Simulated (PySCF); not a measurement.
Species: C₄H₁₁N.
Geometry (GFN2-xTB, Å), atoms numbered from 1 in this order:
```
atom  x, y, z in Å
C1     2.2235    0.1253   -0.0189
C2     0.7859    0.1321    0.4861
C3    -0.1741   -0.4823   -0.5309
C4    -1.6234   -0.5480   -0.0235
N5    -2.2739    0.7309    0.1930
H6     2.3066    0.6944   -0.9427
H7     2.5541   -0.8926   -0.2151
H8     2.8901    0.5677    0.7179
H9     0.4906    1.1630    0.6984
H10    0.7255   -0.4307    1.4210
H11    0.1559   -1.4960   -0.7673
H12   -0.1443    0.1005   -1.4564
H13   -2.2296   -1.0983   -0.7496
H14   -1.6530   -1.0954    0.9228
H15   -1.7898    1.2563    0.9128
H16   -2.2517    1.2821   -0.6591
```

Computed geometry: GFN2-xTB, gas phase.

Masses are those of the commonest isotopes; rigid-rotor values at the optimised geometry. The values belong to one conformer with, in the numbering `[CH3:1][CH2:2][CH2:3][CH2:4][NH2:5]`, C1–C2–C3–C4 177°, C2–C3–C4–N5 66°, C3–C4–N5–H -63° and 56°.

Q: Give the principal moments of inertia and the rotational constants in GHz.

A: Ia = 41.25, Ib = 217.18, Ic = 234.17 u·Å²; 505379 MHz·u·Å²/I gives 12251, 2327 and 2158 MHz, that is A = 12.251, B = 2.3270, C = 2.1581 GHz.

Q: What kind of rotor is it?

A: A near-prolate asymmetric top; Ray's κ = -0.967.

Q: What does the inertial defect say?

A: Not planar: Δ = Ic − Ia − Ib = -24.26 u·Å². For a rigid frame Δ = −2 Σ m c², so Σ m c² = 12.13 u·Å² lies off the ab plane: 8.73 from hydrogen and 3.40 from heavier atoms. The atom farthest from that plane is 1.42 Å away.

Q: List the rotational levels J(Ka,Kc) to J = 5 (MHz).

A: Above 0(0,0):
J = 1: 1(0,1) 4485, 1(1,1) 14409, 1(1,0) 14578
J = 2: 2(0,2) 13453, 2(1,2) 23210, 2(1,1) 23717, 2(2,1) 53489, 2(2,0) 53491
J = 3: 3(0,3) 26900, 3(1,3) 36411, 3(1,2) 37424, 3(2,2) 66944, 3(2,1) 66955, 3(3,1) 116988, 3(3,0) 116988
J = 4: 4(0,4) 44819, 4(1,4) 54010, 4(1,3) 55698, 4(2,3) 84883, 4(2,2) 84915, 4(3,2) 134932, 4(3,1) 134932, 4(4,1) 204987, 4(4,0) 204987
J = 5: 5(0,5) 67202, 5(1,5) 76004, 5(1,4) 78536, 5(2,4) 107304, 5(2,3) 107378, 5(3,3) 157365, 5(3,2) 157365, 5(4,2) 227417, 5(4,1) 227417, 5(5,1) 317489, 5(5,0) 317489
The levels of one J sum to (2J + 1)J(J + 1)(A + B + C)/3.

Q: Estimate the classical rotational partition function at 25 K, 298.15 K and 500 K.

A: Point group C1, symmetry number σ = 1; q = (√π/σ)·√((kT/h)³/(ABC)), k/h = 20836.6 MHz/K: 2690 at 25 K, 111000 at 298.15 K, 240000 at 500 K.

No GFN2-xTB frequencies stand behind this structure, so it isn't proved a minimum. These are rigid-rotor constants of the computed structure; measured ground-state constants (B0) also hold zero-point vibration.

Time and hardware: the B3LYP/pcJ-1 indirect spin-spin coupling run behind this (16 atoms in its input) took 76 s (wall time) on one thread (processor not recorded).
